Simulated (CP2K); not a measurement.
# C3H6O3 (1,3,5-trioxane): MP2/def2-SVP

What is the energy change on altering one bond length of C3H6O3 (1,3,5-trioxane) at MP2/def2-SVP? 

Program for the calculation: CP2K 2026.2.

## 1. The molecule

The species is C3H6O3 (12 atoms), meant as a singlet with charge 0. SMILES: `C1OCOCO1`. The coordinates come from a PBE0-D4/def2-TZVP relaxation. The six-membered ring is boat-like, not the chair, which as a rule lies lower.

Bond lengths: C1–O2 1.406 Å, O2–C3 1.406 Å, C3–O4 1.398 Å, O4–C5 1.404 Å, C1–O6 1.398 Å, C5–O6 1.404 Å, C1–H7 1.100 Å, C1–H8 1.090 Å, C3–H9 1.090 Å, C3–H10 1.100 Å, C5–H11 1.097 Å, C5–H12 1.097 Å. Some angles: C1–O2–C3 110.4°, O2–C1–O6 110.7°, O2–C3–O4 110.7°, C3–O4–C5 110.4°, O4–C5–O6 110.9°, C1–O6–C5 110.4°, O2–C1–H7 109.9°, O2–C1–H8 108.0°, O6–C1–H7 110.3°, O6–C1–H8 107.8°.

## 2. The energy at MP2/def2-SVP

Input file molecule.xyz:

```xyz
12

C     -0.908600    -0.603100     0.776800
O      0.282700    -0.252400     1.436900
C      1.174400     0.367100     0.543000
O      1.015900    -0.147200    -0.747600
C     -0.237900     0.214400    -1.266900
O     -1.194600     0.309800    -0.243100
H     -0.823100    -1.619600     0.365200
H     -1.720800    -0.556600     1.501700
H      2.189000     0.139800     0.869000
H      1.009000     1.454600     0.542700
H     -0.501500    -0.561900    -1.995500
H     -0.207400     1.199600    -1.748200
```

Input file gas.inp:

```
&GLOBAL
 PROJECT_NAME gas
 RUN_TYPE ENERGY
 PRINT_LEVEL MEDIUM
&END GLOBAL
&FORCE_EVAL
 METHOD QS
 &DFT
  BASIS_SET_FILE_NAME ./def2_svp.basis
  POTENTIAL_FILE_NAME POTENTIAL
  CHARGE 0
  MULTIPLICITY 1
  &QS
   METHOD GAPW
   EPS_DEFAULT 1.0E-10
  &END QS
  ! plane-wave cutoff in Ry
  &MGRID
   CUTOFF 280
   REL_CUTOFF 50
   NGRIDS 4
  &END MGRID
  &POISSON
   PERIODIC NONE
   POISSON_SOLVER MULTIPOLE
  &END POISSON
  ! self-consistent field
  &SCF
   SCF_GUESS ATOMIC
   EPS_SCF 1.0E-07
   MAX_SCF 150
   ADDED_MOS 10
   &DIAGONALIZATION
    ALGORITHM STANDARD
   &END DIAGONALIZATION
   &MIXING
    METHOD DIRECT_P_MIXING
    ALPHA 0.4
   &END MIXING
  &END SCF
  ! exchange and correlation
  &XC
   &XC_FUNCTIONAL NONE
   &END XC_FUNCTIONAL
   ! exact exchange
   &HF
    FRACTION 1
    &SCREENING
     EPS_SCHWARZ 1.0E-10
     SCREEN_ON_INITIAL_P F
    &END SCREENING
    &INTERACTION_POTENTIAL
     POTENTIAL_TYPE COULOMB
    &END INTERACTION_POTENTIAL
    &MEMORY
     MAX_MEMORY 1050
    &END MEMORY
   &END HF
   &WF_CORRELATION
    &MP2
     METHOD DIRECT_CANONICAL
    &END MP2
    MEMORY 900
   &END WF_CORRELATION
  &END XC
  &PRINT
   &MOMENTS
    PERIODIC F
    REFERENCE COM
    MAX_MOMENT 1
   &END MOMENTS
   &MO ON
    ENERGIES T
    OCCUPATION_NUMBERS T
    NDIGITS 6
    &EACH
     QS_SCF 0
    &END EACH
    ADD_LAST NUMERIC
   &END MO
   &LOWDIN ON
   &END LOWDIN
   &HIRSHFELD OFF
   &END HIRSHFELD
  &END PRINT
 &END DFT
 &SUBSYS
  ! box in angstrom
  &CELL
   ABC [angstrom] 10.9 10.1 10.5
   PERIODIC NONE
  &END CELL
  &TOPOLOGY
   COORD_FILE_NAME molecule.xyz
   COORD_FILE_FORMAT XYZ
   &CENTER_COORDINATES
   &END CENTER_COORDINATES
  &END TOPOLOGY
  &KIND C
   BASIS_SET def2-SVP
   POTENTIAL ALL
   LEBEDEV_GRID 194
   RADIAL_GRID 100
  &END KIND
  &KIND O
   BASIS_SET def2-SVP
   POTENTIAL ALL
   LEBEDEV_GRID 194
   RADIAL_GRID 100
  &END KIND
  &KIND H
   BASIS_SET def2-SVP
   POTENTIAL ALL
   LEBEDEV_GRID 194
   RADIAL_GRID 100
  &END KIND
 &END SUBSYS
&END FORCE_EVAL
```

Started as:

```sh
$ OMP_NUM_THREADS=1 cp2k.psmp -i gas.inp -o gas.out
```

The program printed, cut to the lines that bear on the results:

```text
CP2K| version string:                                       CP2K version 2026.2
[...]
 GLOBAL| Method name                                                        CP2K
[...]
 GLOBAL| Run type                                                         ENERGY
[...]
 DFT| Spin restricted Kohn-Sham (RKS) calculation                            RKS
 DFT| Multiplicity                                                             1
[...]
 DFT| Charge                                                                   0
[...]
 QS| Method:                                                                GAPW
[...]
 QS| Density cutoff [a.u.]:                                                140.0
[...]
 QS| Relative density cutoff [a.u.]:                                        25.0
[...]
                             - Atoms:                                         12
[...]
                             - Spherical basis functions:                    114
[...]
 Number of electrons:                                                         48
[...]
     1 P_Mix/Diag. 0.40E+00    5.4     0.45739336      -343.5229882688 -3.44E+02
[...]
    16 DIIS/Diag.  0.12E-06    0.8     0.00000006      -341.3865418834 -2.27E-13
  *** SCF run converged in    16 steps ***
[...]
  Overlap energy of the core charge distribution:               0.00000465718393
  Self energy of the core charge distribution:               -314.53144429397560
  Core Hamiltonian energy:                                    -37.97925026142003
  Hartree energy:                                             101.77886321844245
  Exchange-correlation energy:                                  0.00000000000000
  Hartree-Fock Exchange energy:                               -42.47132545788912
[...]
                     Mulliken Population Analysis
 #  Atom  Element  Kind  Atomic population                           Net charge
       1     C        1          5.464600                              0.535400
       2     O        2          8.603684                             -0.603684
       3     C        1          5.464861                              0.535139
       4     O        2          8.601978                             -0.601978
       5     C        1          5.457351                              0.542649
       6     O        2          8.602116                             -0.602116
       7     H        3          0.978072                              0.021928
       8     H        3          0.957551                              0.042449
       9     H        3          0.957223                              0.042777
      10     H        3          0.977869                              0.022131
      11     H        3          0.967282                              0.032718
      12     H        3          0.967414                              0.032586
[...]
  Dipole moment [Debye]
    X= -0.1654869E+00 Y=  0.1530018E+00 Z= -0.8733168E+00  Total=      0.9019300
[...]
 ENERGY| Total FORCE_EVAL ( QS ) energy [hartree]           -342.350535290377820
[...]
```

Run time: 28 s. Hardware: 1 thread of Arm Neoverse V1, shared host; peak memory 0.66 GiB.

## 3. The distorted shape at the same level

Input file molecule.xyz:

```xyz
12

C     -1.011200     0.616703     1.270721
O      0.180100     0.967403     1.930821
C      1.071800     1.586903     1.036921
O      0.913300     1.072603    -0.253679
C     -0.340500     1.434203    -0.772979
O     -1.297200     1.529603     0.250821
H     -0.823100    -1.619600     0.365200
H     -1.823400     0.663203     1.995621
H      2.086400     1.359603     1.362921
H      0.906400     2.674403     1.036621
H     -0.604100     0.657903    -1.501579
H     -0.310000     2.419403    -1.254279
```

Input file qs.inp:

```
&force_eval
   method Quickstep
   &dft
      basis_set_file_name ./def2_svp.basis
      potential_file_name POTENTIAL
      &qs
         method GAPW
         eps_default 1.0E-10
      &end
      ! real-space grids
      &mgrid
         cutoff 280
         rel_cutoff 50
         ngrids 4
      &end
      ! cluster boundary conditions
      &poisson
         periodic NONE
         poisson_solver MULTIPOLE
      &end
      ! SCF settings
      &scf
         scf_guess ATOMIC
         eps_scf 1.0E-06
         max_scf 30
         &ot
            minimizer DIIS
            preconditioner FULL_ALL
         &end
         &outer_scf
            eps_scf 1.0E-06
            max_scf 10
         &end
      &end
      &xc
         &xc_functional NONE
         &end
         ! exact exchange
         &hf
            fraction 1
            &screening
               eps_schwarz 1.0E-10
            &end
            &memory
               max_memory 1050
            &end
         &end
         &wf_correlation
            &mp2
               method DIRECT_CANONICAL
            &end
            memory 900
         &end
      &end
      &print
         &moments
            periodic F
            reference COM
            max_moment 1
         &end
         &mo_cubes
            nlumo 3
            nhomo -1
            write_cube F
         &end
         &lowdin ON
         &end
         &hirshfeld OFF
         &end
      &end
   &end
   &subsys
      &cell
         abc 10.9 11.3 10.5
         periodic NONE
      &end
      &topology
         coord_file_name molecule.xyz
         coord_file_format XYZ
         &center_coordinates
         &end
      &end
      &kind C
         basis_set def2-SVP
         potential ALL
         lebedev_grid 194
         radial_grid 100
      &end
      &kind O
         basis_set def2-SVP
         potential ALL
         lebedev_grid 194
         radial_grid 100
      &end
      &kind H
         basis_set def2-SVP
         potential ALL
         lebedev_grid 194
         radial_grid 100
      &end
   &end
&end

&global
   project qs
   run_type ENERGY
   print_level MEDIUM
&end
```

Started as:

```sh
$ OMP_NUM_THREADS=1 cp2k.psmp qs.inp > qs.out
```

The program printed, cut to the lines that bear on the results:

```text
CP2K| version string:                                       CP2K version 2026.2
[...]
 GLOBAL| Method name                                                        CP2K
[...]
 GLOBAL| Run type                                                         ENERGY
[...]
 DFT| Spin restricted Kohn-Sham (RKS) calculation                            RKS
 DFT| Multiplicity                                                             1
[...]
 DFT| Charge                                                                   0
[...]
 QS| Method:                                                                GAPW
[...]
 QS| Density cutoff [a.u.]:                                                140.0
[...]
 QS| Relative density cutoff [a.u.]:                                        25.0
[...]
                             - Atoms:                                         12
[...]
                             - Spherical basis functions:                    114
[...]
 Number of electrons:                                                         48
[...]
     1 OT DIIS     0.15E+00    5.2     0.30396858      -318.3676273184 -3.18E+02
[...]
     5 OT DIIS     0.15E+00    0.8     0.00000094      -341.1887131074 -1.05E-08
  *** SCF run converged in     5 steps ***
[...]
  Overlap energy of the core charge distribution:               0.00000398014206
  Self energy of the core charge distribution:               -314.53144429397560
  Core Hamiltonian energy:                                    -38.60991400318370
  Hartree energy:                                             102.33018965737004
  Exchange-correlation energy:                                  0.00000000000000
  Hartree-Fock Exchange energy:                               -42.15356678577114
[...]
  Dipole moment [Debye]
    X=  0.2595169E+00 Y=  0.3409875E+01 Z= -0.1706628E+00  Total=      3.4239919
[...]
 WARNING : did not converge in ot_eigensolver
 number of iterations          299  exceeded maximum
 current gradient / target gradient   4.2327590787122354E-004  /    1.0000000000000001E-005
[...]
 HOMO - LUMO gap [eV] :    9.236185
[...]
 ENERGY| Total FORCE_EVAL ( QS ) energy [hartree]           -342.187936628006241
[...]
```

It took 45 s on 1 thread of Arm Neoverse V1, shared host; peak memory 0.71 GiB.

## 4. Outcome

Level: MP2/def2-SVP.

| quantity | value |
| --- | --- |
| first shape: total energy | -342.35054 Eh |
| first shape: dipole moment (of the density that the program reports) | 0.90 D |
| first shape: HOMO energy (Hartree–Fock orbitals) | -11.62 eV |
| first shape: LUMO energy (Hartree–Fock orbitals) | 5.04 eV |
| first shape: HOMO–LUMO gap (Hartree–Fock orbitals) | 16.65 eV |
| first shape: correlation energy | -964.0 mEh |
| distorted shape: total energy | -342.18794 Eh |
| distorted shape: dipole moment (of the density that the program reports) | 3.42 D |
| distorted shape: HOMO energy (Hartree–Fock orbitals) | -8.48 eV |
| distorted shape: LUMO energy (Hartree–Fock orbitals) | 0.75 eV |
| distorted shape: HOMO–LUMO gap (Hartree–Fock orbitals) | 9.24 eV |
| distorted shape: correlation energy | -999.2 mEh |
| energy change with the C1–H7 bond stretched from 1.100 to 2.420 Å | 4.425 eV |

In words: One bond (distorted shape) is far stretched, which a spin-restricted single reference describes badly; perturbation theory on it can break down and give far too much correlation. With the C1–H7 bond stretched from 1.100 to 2.420 Å the energy rises by 4.42 eV (102 kcal/mol). The first shape isn't relaxed at this level, so the change isn't measured from a minimum. A restricted reference can't describe the breaking bond well at this length.
